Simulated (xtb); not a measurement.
# the pair CH3O···C2H3O− at GFN1-xTB, part 2 of 2

xtb 6.7.1. Earlier steps stand in the parts before.

## (3) The quartet at the same level

Contents of coord:

```
$coord angs
    -1.2449600     0.0973900     1.3272900  C
    -0.7583500    -0.6656800     0.3254100  O
     0.7141400     0.2387300    -0.4989500  C
     1.1998100    -0.4627500    -1.6148500  C
     0.9473700    -0.2293100    -2.8252600  O
    -0.4754300     0.3751600     2.0856300  H
    -1.7016700     1.0517000     0.9792800  H
    -2.0368700    -0.4531000     1.8720900  H
     0.1953100     1.1681200    -0.6879100  H
     1.2992800     0.2057400     0.4098500  H
     1.8613700    -1.3260100    -1.3725800  H
$end
```

Started as:

```
$ xtb --gfn 1 --grad -c -1 --uhf 3 -- coord | tee run.log
```

Log:

```text
* xtb version 6.7.1
   ID    Z sym.   atoms
    1    6 C      1, 3, 4
    2    8 O      2, 5
    3    1 H      6-11

           -------------------------------------------------
          |                Calculation Setup                |
           -------------------------------------------------

          program call               : xtb --gfn 1 --grad -c -1 --uhf 3 -- coord
          coordinate file            : coord
          omp threads                :                     1

molecular fragmentation (1/2 indicates fragments):
11222111222
# atoms in fragment 1/2:     5     6
 fragment masses (1/2) :       31.03       43.04
CMA distance (Bohr)    :   6.055
constraining FC (au)   :  0.0500

           -------------------------------------------------
          |                 G F N 1 - x T B                 |
           -------------------------------------------------

      * Hamiltonian:
        H0-scaling (s, p, d)           1.850000    2.250000    2.000000
        zeta-weighting                 0.000000
      * Dispersion:
        s8                             2.400000
        a1                             0.630000
        a2                             5.000000
        s9                             0.000000
      * Repulsion:
        kExp                           1.500000
        rExp                           1.000000
      * Coulomb:
        alpha                          2.000000
        third order                    atomic
        anisotropic                    false
      * Halogen bond correction:
        rad-scale                      1.300000
        damping                        0.440000

          ...................................................
          :                      SETUP                      :
          :.................................................:
          :  # basis functions                  32          :
          :  # atomic orbitals                  32          :
          :  # shells                           22          :
          :  # electrons                        31          :
          :  # halogen bonds                     0          :
          :  max. iterations                   250          :
          :  Hamiltonian                  GFN1-xTB          :
          :  restarted?                      false          :
          :  GBSA solvation                  false          :
          :  PC potential                    false          :
          :  electronic temp.          300.0000000     K    :
          :  accuracy                    1.0000000          :
          :  -> integral cutoff          0.2500000E+02      :
          :  -> integral neglect         0.1000000E-07      :
          :  -> SCF convergence          0.1000000E-05 Eh   :
          :  -> wf. convergence          0.2000000E-04 e    :
          :  Broyden damping             0.4000000          :
          :  net charge                         -1          :
          :  unpaired electrons                  3          :
          ...................................................

 iter      E             dE          RMSdq      gap      omega  full diag
   1    -18.9114126 -0.189114E+02  0.757E+00    0.03       0.0  T
   2    -18.7780458  0.133367E+00  0.585E+00    1.39       1.0  T
   3    -18.6148966  0.163149E+00  0.393E+00    1.22       1.0  T
   4    -18.9855433 -0.370647E+00  0.167E+00    1.85       1.0  T
   5    -18.9933257 -0.778241E-02  0.144E+00    0.69       1.0  T
   6    -19.0196274 -0.263018E-01  0.486E-01    0.49       1.0  T
   7    -19.0059428  0.136846E-01  0.910E-01    0.37       1.0  T
   8    -19.0181512 -0.122084E-01  0.317E-01    0.28       1.0  T
   9    -19.0022917  0.158595E-01  0.822E-01    0.13       1.0  T
  10    -19.0203096 -0.180178E-01  0.211E-01    0.21       1.0  T
  11    -19.0198808  0.428761E-03  0.262E-01    0.18       1.0  T
  12    -19.0214700 -0.158920E-02  0.118E-01    0.17       1.0  T
  13    -19.0217414 -0.271385E-03  0.505E-02    0.18       1.0  T
  14    -19.0217829 -0.415187E-04  0.332E-02    0.18       1.0  T
  15    -19.0218118 -0.288751E-04  0.115E-02    0.18       2.6  T
  16    -19.0218149 -0.311407E-05  0.368E-03    0.18       8.2  T
  17    -19.0218153 -0.398486E-06  0.449E-04    0.18      67.2  T
  18    -19.0218153  0.635580E-09  0.453E-04    0.18      66.6  T
  19    -19.0218153 -0.460770E-08  0.146E-04    0.18     206.6  T
  20    -19.0218153 -0.656954E-09  0.227E-05    0.18    1328.3  T

   *** convergence criteria satisfied after 20 iterations ***

         #    Occupation            Energy/Eh            Energy/eV
      -------------------------------------------------------------
         1        2.0000           -0.5477348             -14.9046
       ...           ...                  ...                  ...
        11        2.0000           -0.3186889              -8.6720
        12        2.0000           -0.2913560              -7.9282
        13        2.0000           -0.2548435              -6.9346
        14        1.7626           -0.2274529              -6.1893
        15        1.2374           -0.2252360              -6.1290
        16        1.0000           -0.1106122              -3.0099
        17        0.9709            0.0313862               0.8541 (HOMO)
        18        0.0291            0.0380523               1.0355 (LUMO)
        19                          0.0886140               2.4113
        20                          0.0904508               2.4613
        21                          0.0961967               2.6176
        22                          0.1263257               3.4375
       ...                                ...                  ...
        32                          0.8045790              21.8937
      -------------------------------------------------------------
                  HL-Gap            0.0066661 Eh            0.1814 eV
             Fermi-level           -0.0958126 Eh           -2.6072 eV

 SCC (total)                   0 d,  0 h,  0 min,  0.005 sec
 SCC setup                      ...        0 min,  0.000 sec (  1.024%)
 Dispersion                     ...        0 min,  0.000 sec (  0.469%)
 classical contributions        ...        0 min,  0.000 sec (  0.217%)
 integral evaluation            ...        0 min,  0.001 sec ( 18.542%)
 iterations                     ...        0 min,  0.002 sec ( 42.445%)
 molecular gradient             ...        0 min,  0.002 sec ( 35.927%)
 printout                       ...        0 min,  0.000 sec (  1.218%)

         :::::::::::::::::::::::::::::::::::::::::::::::::::::
         ::                     SUMMARY                     ::
         :::::::::::::::::::::::::::::::::::::::::::::::::::::
         :: total energy             -18.864654588468 Eh    ::
         :: gradient norm              0.173517283016 Eh/a0 ::
         :: HOMO-LUMO gap              0.181394119015 eV    ::
         ::.................................................::
         :: SCC energy               -19.021815319121 Eh    ::
         :: -> electrostatic           0.205006162579 Eh    ::
         :: repulsion energy           0.160050618175 Eh    ::
         :: dispersion energy         -0.002889887521 Eh    ::
         :: halogen bond corr.         0.000000000000 Eh    ::
         :: add. restraining           0.000000000000 Eh    ::
         :: total charge              -1.000000000000 e     ::
         :::::::::::::::::::::::::::::::::::::::::::::::::::::

           -------------------------------------------------
          |                Property Printout                |
           -------------------------------------------------

    * Orbital Energies and Occupations

         #    Occupation            Energy/Eh            Energy/eV
      -------------------------------------------------------------
         1        2.0000           -0.5477348             -14.9046
       ...           ...                  ...                  ...
         5        2.0000           -0.4002091             -10.8902
         6        2.0000           -0.3773505             -10.2682
         7        2.0000           -0.3728636             -10.1461
         8        2.0000           -0.3560678              -9.6891
         9        2.0000           -0.3471541              -9.4465
        10        2.0000           -0.3289976              -8.9525
        11        2.0000           -0.3186889              -8.6720
        12        2.0000           -0.2913560              -7.9282
        13        2.0000           -0.2548435              -6.9346
        14        1.7626           -0.2274529              -6.1893
        15        1.2374           -0.2252360              -6.1290
        16        1.0000           -0.1106122              -3.0099
        17        0.9709            0.0313862               0.8541 (HOMO)
        18        0.0291            0.0380523               1.0355 (LUMO)
        19                          0.0886140               2.4113
        20                          0.0904508               2.4613
        21                          0.0961967               2.6176
        22                          0.1263257               3.4375
        23                          0.1541151               4.1937
        24                          0.4027761              10.9601
        25                          0.4086413              11.1197
        26                          0.4426373              12.0448
        27                          0.4452841              12.1168
        28                          0.4870562              13.2535
       ...                                ...                  ...
        32                          0.8045790              21.8937
      -------------------------------------------------------------
                  HL-Gap            0.0066661 Eh            0.1814 eV
             Fermi-level           -0.0958126 Eh           -2.6072 eV

  Mulliken/CM5 charges         n(s)   n(p)   n(d)
     1C     0.21875  0.10716   0.948  2.833  0.000
     2O    -0.58810 -0.66883   1.766  4.822  0.000
     3C    -0.09587 -0.18997   1.028  3.068  0.000
     4C     0.15651  0.13739   0.946  2.897  0.000
     5O    -0.54718 -0.59627   1.779  4.768  0.000
     6H    -0.03870  0.01767   1.039  0.000  0.000
     7H    -0.03485  0.02156   1.035  0.000  0.000
     8H    -0.05245  0.00556   1.052  0.000  0.000
     9H    -0.00077  0.06116   1.001  0.000  0.000
    10H    -0.02962  0.03131   1.030  0.000  0.000
    11H     0.01227  0.07326   0.988  0.000  0.000

Wiberg/Mayer (AO) data.
largest (>0.10) Wiberg bond orders for each atom

 ---------------------------------------------------------------------------
     #   Z sym  total        # sym  WBO       # sym  WBO       # sym  WBO
 ---------------------------------------------------------------------------
     1   6 C    3.947 --     2 O    1.088     8 H    0.962     6 H    0.944
                             7 H    0.942
     2   8 O    1.597 --     1 C    1.088     3 C    0.355
     3   6 C    3.323 --    10 H    0.977     9 H    0.963     4 C    0.895
                             2 O    0.355
     4   6 C    3.262 --     5 O    1.498     3 C    0.895    11 H    0.832
     5   8 O    1.682 --     4 C    1.498
     6   1 H    0.993 --     1 C    0.944
     7   1 H    0.991 --     1 C    0.942
     8   1 H    1.034 --     1 C    0.962
     9   1 H    1.012 --     3 C    0.963
    10   1 H    1.019 --     3 C    0.977
    11   1 H    0.934 --     4 C    0.832
 ---------------------------------------------------------------------------

Topologies differ in total number of bonds
Writing topology from bond orders to xtbtopo.mol

 dipole moment from electron density (au)
     X       Y       Z
   0.0071   0.9258   2.6555  total (Debye):    7.148

           -------------------------------------------------
          | TOTAL ENERGY              -18.864654588468 Eh   |
          | GRADIENT NORM               0.173517283016 Eh/α |
          | HOMO-LUMO GAP               0.181394119015 eV   |
           -------------------------------------------------

------------------------------------------------------------------------
------------------------------------------------------------------------
 total:
 * wall-time:     0 d,  0 h,  0 min,  0.009 sec
 *  cpu-time:     0 d,  0 h,  0 min,  0.009 sec
 * ratio c/w:     1.000 speedup
 SCF:
 * wall-time:     0 d,  0 h,  0 min,  0.005 sec
 *  cpu-time:     0 d,  0 h,  0 min,  0.005 sec
 * ratio c/w:     1.000 speedup
```

Standard error:

```text
normal termination of xtb
```

Run time: 0.025 s. Hardware: 1 thread of AMD EPYC 9R45 (Zen 5), shared host.

## (4) Summary of results

This closing draws on all 2 parts.

Level: GFN1-xTB.

| quantity | value |
| --- | --- |
| doublet: total energy | -19.10769 Eh |
| doublet: HOMO energy (partly filled) | -3.26 eV |
| doublet: LUMO energy | 0.33 eV |
| doublet: dispersion energy | -7.59 kJ/mol |
| doublet: largest force on an atom | 0.767 eV/Å |
| quartet: total energy | -18.86465 Eh |
| quartet: HOMO energy (partly filled) | 0.85 eV |
| quartet: LUMO energy | 1.04 eV |
| quartet: dispersion energy | -7.59 kJ/mol |
| quartet: largest force on an atom | 5.461 eV/Å |
| vertical energy of the quartet above the doublet | 6.613 eV |

**Reading.** The method runs without spin polarisation, so open shells lack the exchange term that lowers high spin: such gaps come out too high and can have the wrong sign. The largest force (doublet) is 0.77 eV/Å: the shape isn't a stationary point for this species at this level. At this shape the quartet lies 6.61 eV (153 kcal/mol) above the doublet. For an anion a state so high probably lies above electron detachment. Mulliken charges (quartet) run from -0.59 on O2 to +0.22 on C1. The HOMO (quartet) lies at positive energy, 0.85 eV: the electron is unbound at this level or held by a compact basis; values depend on the basis.
